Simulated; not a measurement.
Input for the program: R-wB97X-V/def2-TZVPPD on PH3 (SMILES P) with ghost functions, monomers drawn apart or pushed together. Files ending in .json are basis or fitting sets from the Basis Set Exchange.

Input:
```yaml
crystal:
  periodic: [false, false, false]
  atoms:
    - {symbol: P, position_ang: [-0.06309278, 0.65687854, 4.52223623]}
    - {symbol: H, position_ang: [1.18240788, 1.15700502, 4.07438328]}
    - {symbol: H, position_ang: [0.29586631, 0.72917631, 5.89755602]}
    - {symbol: H, position_ang: [0.32452177, -0.69799596, 4.39526829]}
basis:
  gaussian:
    orbitals: def2-TZVPPD.json
    ghost_atoms:
      - {symbol: N, position_ang: [-0.06426243, -0.11648452, 0.07645493]}
      - {symbol: H, position_ang: [-0.90630648, -0.68055080, 0.07660414]}
      - {symbol: H, position_ang: [-0.34211261, 0.83583316, -0.13135445]}
      - {symbol: H, position_ang: [0.52021951, -0.43874063, -0.68637640]}
hamiltonian:
  xc: {name: wB97X-V}
scf: {lower_state_search: off}
```

The log:

```
WARN dft: RAYON_NUM_THREADS=1 ignored (pool sized by the plan → 1); use --threads N
Functional definition: wB97X-V
these checks for a lower state are left out or cut short: stability, starts, cluster_reference, orbital_swaps, neighbouring_geometries, increment
integrals: 0.09 GiB planned
835 factors; their error is unknown
integrals: 0.12 GiB planned
262 factors; integrals over basis functions are off by at most 3.8e-5 eV
mean field: 0.79 GiB planned
mean field evaluation 1: about -9335.8877 eV, gradient 6.9e0 eV
mean field evaluation 2: about -9336.0889 eV, gradient 3.2e0 eV
mean field evaluation 4: about -9336.1176 eV, gradient 1.8e-1 eV
mean field evaluation 8: about -9336.1233 eV, gradient 3.7e-2 eV
mean field -9336.12328911 eV, -343.0962026232 hartree, gradient 8.6e-6 eV, S^2 0.000000; 0 other end points of the search recorded, 0 dependent functions left out
reference -9336.12328753 eV, -343.0962025649 hartree; 9, 9 occupied and 178, 178 virtual orbitals, 835 factors
Total energy: -9336.12328753 eV, -343.0962025649 hartree
Checks for a lower state left out: stability, starts, cluster_reference, orbital_swaps, neighbouring_geometries, increment
```

Self-consistency was reached.

Cost: about 4 core-seconds (a rough figure).
